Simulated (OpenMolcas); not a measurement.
# BH3Cl− (SMILES [H][B-]([H])([H])Cl): levels of theory compared

We compute a comparison of 4 runs (HF/STO-3G, PBE/3-21G, B3LYP/6-31G*) of BH3Cl−. 

Program for the calculation: OpenMolcas 26.06.

6 further runs of the same task are left out: 1 that didn't finish, 5 set aside as unsound or not needed.

**1. The structure to begin with**

The species is BH3Cl− (5 atoms), meant as a singlet with charge -1. As SMILES, `[H][B-]([H])([H])Cl`. The coordinates come from a GFN2-xTB relaxation.

Bond lengths: B1–Cl2 1.875 Å, B1–H3 1.207 Å, B1–H4 1.208 Å, B1–H5 1.207 Å. Angles: Cl2–B1–H3 106.7°, Cl2–B1–H4 106.7°, Cl2–B1–H5 106.7°, H3–B1–H4 112.1°, H3–B1–H5 112.2°, H4–B1–H5 112.1°.

**2. Energy and gradient at HF/STO-3G (run 1)**

mol.xyz reads:

```xyz
5

B     -0.001280     0.001630    -0.167010
Cl     0.013600    -0.021140     1.707330
H      1.152300     0.011380    -0.522240
H     -0.586640     1.005700    -0.497000
H     -0.577980    -0.997580    -0.521080
```

test.inp reads:

```
&gateway
 baslib
 $CurrDir
 coord
 mol.xyz
 basis
 STO-3G
 group
 NoSym

&seward

&scf
 charge
 -1
 thresholds
 1e-10 1e-07 1e-07 1e-05
 prorbitals
 1 2

&alaska
```

The basis set STO-3G is read from a file made from the Basis Set Exchange's data (not shown).

Command:

```bash
$ export MOLCAS_MEM=1860
$ pymolcas test.inp > test.log
```

Standard output:

```text
--- Start Module: gateway ---
[...]
--- Stop Module: gateway /rc=_RC_ALL_IS_WELL_ ---
[...]
      Basis functions           17
[...]
--- Start Module: scf ---
[...]
       Convergence after  11 Iterations
[...]
::    Total SCF energy                               -480.6546902588
[...]
      Total spin, S                                     0.0000000000
[...]
      Total electronic charge=   26.000000
      Total            charge=   -1.000000
[...]
      Dipole Moment (debye):
      Origin of the operator (angstrom)=    0.0092   -0.0143    1.1492
                   X=  2.1500E-02               Y= -3.4869E-02               Z=  2.6590E+00           Total=  2.6593E+00
      Center of Charge (angstrom)
[...]
--- Stop Module: scf /rc=_RC_ALL_IS_WELL_ ---
--- Start Module: alaska ---
[...]
 *              Molecular gradients               *
 **************************************************
  Irreducible representation: a
 ------------------------------------------------------------------------------------------
                              X                       Y                       Z
 ------------------------------------------------------------------------------------------
  B1                4.76770502036448E-04   -1.15853356652784E-03    3.76621962748382E-02
  CL2              -2.26431147806419E-04    3.84391118011210E-04   -3.12090100565730E-02
  H3                2.26478955045035E-02    1.96452173107549E-04   -2.26397011424639E-03
  H4               -1.16713341729564E-02    2.00948390267461E-02   -1.96898464043760E-03
  H5               -1.12269006857835E-02   -1.95171487513357E-02   -2.22023146359041E-03
 ------------------------------------------------------------------------------------------
--- Stop Module: alaska /rc=_RC_ALL_IS_WELL_ ---
[...]
```

Wall time 1.7 s (1 thread of Arm Neoverse V2, shared host); peak memory 0.37 GiB.

**3. Energy and forces at PBE/3-21G (run 2)**

job.input reads:

```
&GATEWAY
  BasLib = $CurrDir
  Coord
  5
  angstrom
  B       -0.001280       0.001630      -0.167010
  Cl       0.013600      -0.021140       1.707330
  H        1.152300       0.011380      -0.522240
  H       -0.586640       1.005700      -0.497000
  H       -0.577980      -0.997580      -0.521080
  Basis = 3-21G
  Group = NoSym

&SEWARD
  GridInput
  Grid=UltraFine
  End of Grid

&SCF
  Charge = -1
  KSDFT = PBE
  Thresholds = 1e-10 1e-07 1e-07 1e-05
  PrOrbitals = 1 2

&ALASKA
```

The basis set 3-21G is read from a file made from the Basis Set Exchange's data (not shown).

Command:

```bash
$ export MOLCAS_MEM=1860
$ pymolcas job.input > job.log
```

Standard output:

```text
--- Start Module: gateway ---
[...]
--- Stop Module: gateway /rc=_RC_ALL_IS_WELL_ ---
[...]
      Basis functions           28
[...]
--- Start Module: scf ---
[...]
       Convergence after  14 Iterations
[...]
::    Total KS-DFT energy                            -484.3011567090
[...]
      Total spin, S                                     0.0000000000
[...]
      Total electronic charge=   26.000000
      Total            charge=   -1.000000
[...]
      Dipole Moment (debye):
      Origin of the operator (angstrom)=    0.0092   -0.0143    1.1492
                   X=  2.2193E-02               Y= -3.5591E-02               Z=  2.7008E+00           Total=  2.7011E+00
      Center of Charge (angstrom)
[...]
--- Stop Module: scf /rc=_RC_ALL_IS_WELL_ ---
[...]
--- Start Module: alaska ---
[...]
 *              Molecular gradients               *
 **************************************************
  Irreducible representation: a
 ------------------------------------------------------------------------------------------
                              X                       Y                       Z
 ------------------------------------------------------------------------------------------
  B1                3.38524950401188E-04   -7.99670742421217E-04    2.40916370938198E-02
  CL2              -3.33209748051400E-04    5.34498790026774E-04   -4.39484554421590E-02
  H3               -8.57715430608330E-03   -9.12832975221815E-05    6.73254095479170E-03
  H4                4.19239351133438E-03   -7.15029798958100E-03    6.38119534874737E-03
  H5                4.37944559240067E-03    7.50675323949501E-03    6.74308204479845E-03
 ------------------------------------------------------------------------------------------
--- Stop Module: alaska /rc=_RC_ALL_IS_WELL_ ---
[...]
```

Run time: 6.3 s. Hardware: 1 thread of Arm Neoverse V2, shared host; peak memory 0.37 GiB.

Run 3 isn't shown in full; the table further down has it.

**4. Energy and forces at B3LYP/6-31G(d) (Cartesian functions) (run 4)**

calc.input reads:

```
&GATEWAY
BASLIB=$CurrDir
COORD
5
angstrom
B       -0.001280       0.001630      -0.167010
Cl       0.013600      -0.021140       1.707330
H        1.152300       0.011380      -0.522240
H       -0.586640       1.005700      -0.497000
H       -0.577980      -0.997580      -0.521080
BASIS=6-31Gs
GROUP=NoSym
&SEWARD
GRIDINPUT
Grid=UltraFine
End of Grid
&SCF
CHARGE=-1
KSDFT=B3LYP
THRESHOLDS=1e-10 1e-07 1e-07 1e-05
PRORBITALS=1 1
&ALASKA
```

The basis set 6-31G* is read from a file made from the Basis Set Exchange's data (not shown).

Command:

```bash
$ export MOLCAS_MEM=1860
$ pymolcas calc.input > calc.log
```

Standard output:

```text
--- Start Module: gateway ---
[...]
--- Stop Module: gateway /rc=_RC_ALL_IS_WELL_ ---
[...]
      Basis functions           40
[...]
--- Start Module: scf ---
[...]
       Convergence after  14 Iterations
[...]
::    Total KS-DFT energy                            -486.9198287192
[...]
      Total spin, S                                     0.0000000000
[...]
      Total electronic charge=   26.000000
      Total            charge=   -1.000000
[...]
      Dipole Moment (debye):
      Origin of the operator (angstrom)=    0.0092   -0.0143    1.1492
                   X=  2.3184E-02               Y= -3.7413E-02               Z=  2.8088E+00           Total=  2.8092E+00
      Center of Charge (angstrom)
[...]
--- Stop Module: scf /rc=_RC_ALL_IS_WELL_ ---
[...]
--- Start Module: alaska ---
[...]
 *              Molecular gradients               *
 **************************************************
  Irreducible representation: a
 ------------------------------------------------------------------------------------------
                              X                       Y                       Z
 ------------------------------------------------------------------------------------------
  B1                2.61185315632066E-04   -6.83424126032423E-04    1.51795432222244E-02
  CL2              -2.29258939464544E-04    3.76537086063375E-04   -3.07136118443392E-02
  H3               -6.18937209525416E-03   -5.90005572150692E-05    5.27015779476936E-03
  H4                2.98416568200999E-03   -5.07347759115184E-03    4.98184458236872E-03
  H5                3.17328003707540E-03    5.43936518833377E-03    5.28206624499039E-03
 ------------------------------------------------------------------------------------------
--- Stop Module: alaska /rc=_RC_ALL_IS_WELL_ ---
[...]
```

Wall time 8.4 s (1 thread of Arm Neoverse V2, shared host); peak memory 0.37 GiB.

**5. The series**

| run | level | integration grid | Cartesian functions | energy (Eh) | HOMO energy (eV) | LUMO energy (eV) | HOMO–LUMO gap (eV) | wall time |
| --- | --- | --- | --- | --- | --- | --- | --- | --- |
| 1 | HF/STO-3G | – | no | -480.654690 | -2.09 | 21.07 | 23.16 | 1.7 s |
| 2 | PBE/3-21G | UltraFine | no | -484.301157 | 0.10 | 7.96 | 7.86 | 6.3 s |
| 3 | B3LYP/6-31G* (spherical functions) | UltraFine | no | -486.915919 | -1.05 | 8.74 | 9.79 | 8.1 s |
| 4 | B3LYP/6-31G* (Cartesian functions) | UltraFine | yes | -486.919829 | -1.05 | 8.73 | 9.79 | 8.4 s |

**6. Summary of results**

| quantity | value |
| --- | --- |
| run 4: total energy | -486.91983 Eh |
| run 4: HOMO energy | -1.05 eV |
| run 4: LUMO energy | 8.73 eV |
| run 4: HOMO–LUMO gap (to an unbound level, set by the basis) | 9.79 eV |
| run 4: largest force on an atom | 1.580 eV/Å |

What this shows: The HOMO–LUMO gap runs from 7.86 eV (PBE/3-21G) to 23.16 eV (HF/STO-3G). The two ends differ in method and basis. The empty levels of an anion lie above zero and hang on the basis. Totals of different functionals can't be ranked against each other. In run 2 the HOMO lies above zero, so the outermost electron may be held by the basis alone. In run 1 the basis is minimal, so the values are rough. All runs together took 25 s, the longest 8.4 s.
